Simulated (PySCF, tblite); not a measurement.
# C2H8N+, a complex of two parts: NMR shifts, interaction energy, spin-spin couplings and core binding energies

Wanted: the NMR shifts, interaction energy, spin-spin couplings and core binding energies for `C=C` with `[NH4+]`.

Programs: tblite 0.8.0 and PySCF 2.14.0. All values are calculated, for the isolated system unless a continuum is named. Atoms count from 0, parts from 1.

## Step 1: The system as given

11 atoms, charge 1, multiplicity 1; geometry: rigid parts in contact. Parts: 1 = atoms 0–5, `C=C`, charge 0; 2 = atoms 6–10, `[NH4+]`, charge 1.

## Step 2: Bringing the parts together with GFN2-xTB

Job settings and geometry (Å):

```
{"job": {"kind": "dock", "xc": "GFN2-xTB", "basis": "xTB"}, "charge": 1, "multiplicity": 1, "parts": [{"atoms": "0-5", "charge": 0, "multiplicity": 1}, {"atoms": "6-10", "charge": 1, "multiplicity": 1}]}
C     -0.630318     0.138670    -0.128918
C      0.630310    -0.138445     0.129075
H     -0.922650     1.033659    -0.653534
H     -1.432025    -0.515985     0.171751
H      1.432330     0.515374    -0.172029
H      0.922355    -1.033273     0.653656
N      2.273653    -1.726728    -2.123727
H      3.157706    -2.140787    -1.796363
H      2.414745    -1.307233    -3.053293
H      1.552956    -2.459771    -2.183832
H      1.969143    -0.999592    -1.461380
```

With the program's defaults for keys left out, this is: GFN2-xTB search for minima from random contacts, gas phase.

Command:

```bash
$ OMP_NUM_THREADS=1 python cluster_run.py task.json out
```

The driver reads the jobs from task.json and runs them one after another.

The program printed:

```text
step      E/eV     max force
  0    -293.18869    0.655
  1    -293.19872    0.459
  2    -293.20656    0.386
  3    -293.21506    0.306
  4    -293.21828    0.157
  5    -293.22093    0.124
  6    -293.22258    0.164
  7    -293.22599    0.205
  8    -293.23221    0.265
  9    -293.24498    0.371
 10    -293.26089    0.470
 11    -293.27605    0.499
 12    -293.30153    0.342
 13    -293.30967    0.251
 14    -293.32122    0.245
 15    -293.32578    0.188
 16    -293.32880    0.165
 17    -293.33093    0.153
 18    -293.33434    0.214
 19    -293.33808    0.187
 20    -293.34124    0.131
 21    -293.34391    0.142
 22    -293.34802    0.228
 23    -293.35343    0.292
 24    -293.35853    0.239
 25    -293.36153    0.120
 26    -293.36270    0.089
 27    -293.36370    0.098
 28    -293.36524    0.134
 29    -293.36691    0.151
 30    -293.36833    0.107
 31    -293.36948    0.114
 32    -293.37074    0.129
 33    -293.37235    0.148
 34    -293.37419    0.138
 35    -293.37610    0.108
 36    -293.37839    0.136
 37    -293.38168    0.227
 38    -293.38554    0.251
 39    -293.38932    0.231
 40    -293.39400    0.209
 41    -293.39757    0.160
 42    -293.39924    0.218
 43    -293.40026    0.183
 44    -293.40095    0.068
 45    -293.40136    0.059
 46    -293.40167    0.069
 47    -293.40200    0.075
 48    -293.40219    0.049
 49    -293.40231    0.027
 50    -293.40242    0.027
 51    -293.40253    0.029
 52    -293.40261    0.024
 53    -293.40263    0.011

distinct minima (kcal/mol above the one taken): 0.00
binding energy -10.172 kcal/mol
```

Step by step:

| step | energy from step 0 (eV) | largest force (eV/Å) |
| --- | --- | --- |
| 0 | 0.0000 | 0.6548 |
| 2 | -0.0179 | 0.3868 |
| 4 | -0.0296 | 0.1567 |
| 6 | -0.0339 | 0.1635 |
| 8 | -0.0435 | 0.2648 |
| 10 | -0.0722 | 0.4697 |
| 12 | -0.1128 | 0.3420 |
| 14 | -0.1325 | 0.2446 |
| 16 | -0.1401 | 0.1649 |
| 18 | -0.1456 | 0.2140 |
| 20 | -0.1526 | 0.1317 |
| 22 | -0.1593 | 0.2278 |
| 24 | -0.1698 | 0.2392 |
| 26 | -0.1740 | 0.0888 |
| 28 | -0.1765 | 0.1341 |
| 30 | -0.1796 | 0.1068 |
| 32 | -0.1821 | 0.1293 |
| 34 | -0.1855 | 0.1377 |
| 36 | -0.1897 | 0.1355 |
| 38 | -0.1968 | 0.2516 |
| 40 | -0.2053 | 0.2092 |
| 42 | -0.2106 | 0.2184 |
| 44 | -0.2123 | 0.0671 |
| 46 | -0.2130 | 0.0687 |
| 48 | -0.2135 | 0.0482 |
| 50 | -0.2137 | 0.0265 |
| 52 | -0.2139 | 0.0242 |
| 53 | -0.2139 | 0.0112 |

Distances of close pairs at the start and the end, largest changes first:

| bond | before (Å) | after (Å) | change (Å) |
| --- | --- | --- | --- |
| N6–H10 | 1.030 | 1.100 | +0.071 |
| C0–C1 | 1.316 | 1.331 | +0.015 |
| N6–H9 | 1.030 | 1.025 | -0.004 |
| N6–H8 | 1.030 | 1.025 | -0.004 |
| N6–H7 | 1.030 | 1.025 | -0.004 |
| C1–H5 | 1.078 | 1.081 | +0.003 |
| C1–H4 | 1.078 | 1.081 | +0.003 |
| C0–H2 | 1.078 | 1.078 | +0.001 |

Contacts between the parts in the structure taken on (a selection, picked against the atoms' radii; other short pairs can be missing):

| atoms | distance (Å) | kind (by distance and angle) | angle (°) |
| --- | --- | --- | --- |
| C1···H10 | 1.74 | inside the van der Waals sum | – |

## Step 3: Optimising the geometry at PBE0-D3(BJ)/def2-SVPD

Job settings and geometry (Å):

```
{"job": {"xc": "PBE0", "basis": "def2-SVPD", "d3": "d3bj", "grid": 2, "kind": "geom", "shake": 0.01}, "charge": 1, "multiplicity": 1, "parts": [{"atoms": "0-5", "charge": 0, "multiplicity": 1}, {"atoms": "6-10", "charge": 1, "multiplicity": 1}]}
C     -0.290625    -0.092523    -0.398578
C      0.886084    -0.161019     0.157481
H     -0.599062     0.750705    -1.058577
H     -1.049243    -0.796259    -0.225600
H      1.618598     0.627657     0.049330
H      1.116381    -0.919380     0.882582
N      1.955438    -1.622495    -2.018082
H      2.879403    -1.895400    -1.662767
H      2.075329    -1.045680    -2.841435
H      1.407459    -2.462734    -2.251192
H      1.401129    -1.045484    -1.241456
```

The program printed:

```text
step   0  E = -135.23809466  max force = 0.037843
step   1  E = -135.24548499  max force = 0.010754
step   2  E = -135.24606010  max force = 0.002007
step   3  E = -135.24610836  max force = 0.002411
step   4  E = -135.24618193  max force = 0.001035
step   5  E = -135.24624979  max force = 0.001036
step   6  E = -135.24630010  max force = 0.001446
step   7  E = -135.24631898  max force = 0.000634
step   8  E = -135.24632370  max force = 0.000126
optimisation converged
```

Run time: 46 s. Hardware: 1 thread of Arm Neoverse V1, shared host; peak memory 0.55 GiB.

The steps of the relaxation:

| step | energy from step 0 (eV) | largest force component (eV/Å) |
| --- | --- | --- |
| 0 | 0.0000 | 1.9460 |
| 1 | -0.2011 | 0.5530 |
| 2 | -0.2168 | 0.1032 |
| 3 | -0.2181 | 0.1240 |
| 4 | -0.2201 | 0.0532 |
| 5 | -0.2219 | 0.0533 |
| 6 | -0.2233 | 0.0744 |
| 7 | -0.2238 | 0.0326 |
| 8 | -0.2239 | 0.0065 |

Close pairs (by a distance rule), those that changed most:

| bond | before (Å) | after (Å) | change (Å) |
| --- | --- | --- | --- |
| N6–H10 | 1.115 | 1.060 | -0.055 |
| C0–H3 | 1.049 | 1.094 | +0.045 |
| C0–C1 | 1.303 | 1.339 | +0.036 |
| C0–H2 | 1.114 | 1.094 | -0.020 |
| C1–H5 | 1.074 | 1.094 | +0.020 |
| N6–H8 | 1.012 | 1.025 | +0.012 |
| C1–H4 | 1.082 | 1.094 | +0.012 |
| N6–H9 | 1.030 | 1.025 | -0.005 |

The next job starts from the end point, and lists it.

| at the end point | value |
| --- | --- |
| point group (found at 0.08 Å tolerance) | C1 |
| rotational constants (GHz, main isotopes) | 21.711, 4.509, 4.026 |

Contacts at the end point (a selection, picked against the atoms' radii; other short pairs can be missing):

| atoms | distance (Å) | kind (by distance and angle) | angle (°) |
| --- | --- | --- | --- |
| C0···H10 | 2.14 | inside the van der Waals sum | – |

Against the parts relaxed at this level the binding energy is -13.75 kcal/mol, without counterpoise.

## Step 4: NMR shieldings: PBE0/pcSseg-2

Job settings and geometry (Å):

```
{"job": {"kind": "nmr", "xc": "PBE0", "basis": "pcSseg-2"}, "charge": 1, "multiplicity": 1, "parts": [{"atoms": "0-5", "charge": 0, "multiplicity": 1}, {"atoms": "6-10", "charge": 1, "multiplicity": 1}]}
C     -0.215483    -0.087627    -0.381022
C      0.878445    -0.029667     0.389050
H     -0.446709     0.701803    -1.102096
H     -0.952018    -0.888417    -0.268024
H      1.578048     0.808536     0.321486
H      1.077073    -0.781765     1.158153
N      1.906275    -1.669417    -2.125212
H      2.820137    -1.923150    -1.737409
H      2.042154    -1.098283    -2.964960
H      1.396228    -2.522183    -2.375006
H      1.356304    -1.120296    -1.404785
```

Method: GIAO PBE0/pcSseg-2 NMR shielding, non-relativistic, gas phase.

The program printed:

```text
coarse grid: 8200 points
cycle   1  E = -135.3667974445  dE =  2.015e-01  |g| = 2.778e-01  |ddm| = 1.877e+00
cycle   2  E = -135.3732563773  dE = -6.459e-03  |g| = 2.515e-01  |ddm| = 5.341e-01
cycle   3  E = -135.3902201561  dE = -1.696e-02  |g| = 3.374e-02  |ddm| = 2.086e-01
cycle   4  E = -135.3904571685  dE = -2.370e-04  |g| = 1.273e-02  |ddm| = 2.373e-02
cycle   5  E = -135.3904874596  dE = -3.029e-05  |g| = 2.860e-03  |ddm| = 6.774e-03
cycle   6  E = -135.3904890391  dE = -1.579e-06  |g| = 6.652e-04  |ddm| = 1.799e-03
final grid: 76384 points
cycle   7  E = -135.3887984508  dE = -7.604e-05  |g| = 8.114e-03  |ddm| = 2.967e-02
cycle   8  E = -135.3887955214  dE =  2.929e-06  |g| = 9.184e-03  |ddm| = 7.919e-03
cycle   9  E = -135.3888126405  dE = -1.712e-05  |g| = 4.286e-04  |ddm| = 4.054e-03
cycle  10  E = -135.3888126677  dE = -2.724e-08  |g| = 2.699e-04  |ddm| = 4.276e-04
cycle  11  E = -135.3888126846  dE = -1.689e-08  |g| = 7.373e-05  |ddm| = 1.910e-04
cycle  12  E = -135.3888126859  dE = -1.321e-09  |g| = 1.610e-05  |ddm| = 5.085e-05
cycle  13  E = -135.3888126860  dE = -6.219e-11  |g| = 1.847e-06  |ddm| = 1.061e-05
converged SCF energy = -135.3888126860

GIAO shielding tensors (ppm)
atom      isotropic    diamagn.    paramagn.     s11        s22        s33       span
  0 C       38.670     254.983    -216.313    -91.705     36.570    171.146    262.850
  1 C       37.773     254.672    -216.899    -92.938     35.119    171.139    264.077
  2 H       24.662      31.452      -6.790     21.161     25.202     27.622      6.461
  3 H       24.658      31.522      -6.864     21.156     25.212     27.608      6.452
  4 H       24.643      30.957      -6.314     21.090     25.208     27.631      6.542
  5 H       24.634      31.043      -6.409     21.081     25.217     27.605      6.525
  6 N      220.819     310.132     -89.313    208.698    217.315    236.444     27.746
  7 H       27.441      24.277       3.163     22.272     22.797     37.253     14.981
  8 H       27.237      24.772       2.465     22.039     22.686     36.987     14.948
  9 H       27.285      24.964       2.321     22.085     22.687     37.084     14.999
 10 H       20.191      26.269      -6.078      8.084     10.086     42.403     34.320

== part 1 alone, relaxed ==
coarse grid: 4656 points
cycle   1  E = -78.4917256916  dE = -1.262e-02  |g| = 2.745e-01  |ddm| = 1.467e+00
cycle   2  E = -78.4902358981  dE =  1.490e-03  |g| = 2.863e-01  |ddm| = 3.504e-01
cycle   3  E = -78.5120996959  dE = -2.186e-02  |g| = 5.465e-03  |ddm| = 1.783e-01
cycle   4  E = -78.5121089881  dE = -9.292e-06  |g| = 5.713e-04  |ddm| = 6.223e-03
final grid: 43904 points
cycle   5  E = -78.5133050851  dE = -3.544e-05  |g| = 4.660e-03  |ddm| = 1.809e-02
cycle   6  E = -78.5133046409  dE =  4.442e-07  |g| = 4.858e-03  |ddm| = 5.591e-03
cycle   7  E = -78.5133108191  dE = -6.178e-06  |g| = 7.990e-05  |ddm| = 2.995e-03
cycle   8  E = -78.5133108202  dE = -1.142e-09  |g| = 2.189e-05  |ddm| = 5.843e-05
cycle   9  E = -78.5133108203  dE = -8.748e-11  |g| = 1.471e-06  |ddm| = 1.371e-05
converged SCF energy = -78.5133108203

GIAO shielding tensors (ppm)
atom      isotropic    diamagn.    paramagn.     s11        s22        s33       span
  0 C       49.245     252.442    -203.197    -79.114     59.116    167.734    246.847
  1 C       49.245     252.445    -203.199    -79.114     59.116    167.734    246.847
  2 H       25.493      30.637      -5.144     22.568     25.413     28.496      5.928
  3 H       25.493      30.634      -5.142     22.569     25.414     28.496      5.927
  4 H       25.493      30.640      -5.148     22.568     25.413     28.497      5.928
  5 H       25.493      30.638      -5.145     22.569     25.414     28.496      5.927

== part 2 alone, relaxed ==
coarse grid: 3544 points
cycle   1  E = -56.8531693507  dE =  2.237e-01  |g| = 1.228e-01  |ddm| = 1.172e+00
cycle   2  E = -56.8585232765  dE = -5.354e-03  |g| = 2.753e-02  |ddm| = 1.150e-01
cycle   3  E = -56.8585120741  dE =  1.120e-05  |g| = 2.996e-02  |ddm| = 2.218e-02
cycle   4  E = -56.8586805786  dE = -1.685e-04  |g| = 2.966e-04  |ddm| = 1.072e-02
cycle   5  E = -56.8586805988  dE = -2.021e-08  |g| = 3.807e-05  |ddm| = 3.810e-04
final grid: 32480 points
cycle   6  E = -56.8565815459  dE = -2.792e-05  |g| = 6.484e-03  |ddm| = 9.001e-03
cycle   7  E = -56.8565785845  dE =  2.961e-06  |g| = 7.702e-03  |ddm| = 5.024e-03
cycle   8  E = -56.8565897050  dE = -1.112e-05  |g| = 6.571e-05  |ddm| = 2.742e-03
cycle   9  E = -56.8565897057  dE = -7.586e-10  |g| = 1.776e-06  |ddm| = 3.436e-05
converged SCF energy = -56.8565897057

GIAO shielding tensors (ppm)
atom      isotropic    diamagn.    paramagn.     s11        s22        s33       span
  0 N      234.560     308.605     -74.044    234.559    234.560    234.561      0.002
  1 H       26.377      25.968       0.408     20.933     20.933     37.264     16.330
  2 H       26.377      25.968       0.408     20.933     20.933     37.264     16.330
  3 H       26.377      25.968       0.408     20.933     20.933     37.264     16.330
  4 H       26.377      25.968       0.408     20.933     20.933     37.264     16.330
```

Wall time 24 s (1 thread of Arm Neoverse V1, shared host); peak memory 0.77 GiB.

No reference compound was run at this level, so shieldings alone are listed. Atoms listed in one row are averaged.

| atoms | environment | σ (ppm) |
| --- | --- | --- |
| C1 | carbon bonded to C, 2 H | 37.8 |
| C0 | carbon bonded to C, 2 H | 38.7 |
| H10 | hydrogen on a nitrogen | 20.19 |
| H4 | hydrogen on a carbon bonded to C | 24.64 |
| H2, H5 | hydrogen on a carbon bonded to C | 24.65 |
| H3 | hydrogen on a carbon bonded to C | 24.66 |
| H8 | hydrogen on a nitrogen | 27.24 |
| H9 | hydrogen on a nitrogen | 27.29 |
| H7 | hydrogen on a nitrogen | 27.44 |
| N6 | nitrogen bonded to 4 H | 220.8 |

The run also stored atomic charges by several schemes (e):

| atoms | Mulliken | IAO | Hirshfeld | ESP fit |
| --- | --- | --- | --- | --- |
| C0 | -0.17 | -0.30 | -0.06 | -0.19 |
| C1 | -0.17 | -0.30 | -0.06 | -0.20 |
| N6 | 0.01 | -0.49 | -0.02 | -0.83 |

Mayer bond orders: C0–C1 1.71.

Against the parts alone, each relaxed by itself:

| atom | σ alone (ppm) | σ in the cluster | shift on binding (ppm) |
| --- | --- | --- | --- |
| N6 | 234.56 | 220.82 | +13.74 |
| C1 | 49.25 | 37.77 | +11.47 |
| C0 | 49.25 | 38.67 | +10.58 |
| H5 | 25.49 | 24.63 | +0.86 |
| H4 | 25.49 | 24.64 | +0.85 |
| H10 | 26.38 | 20.19 | +6.19 |
| H7 | 26.38 | 27.44 | -1.06 |
| H9 | 26.38 | 27.29 | -0.91 |
| H8 | 26.38 | 27.24 | -0.86 |

[end of part 1 of 3]
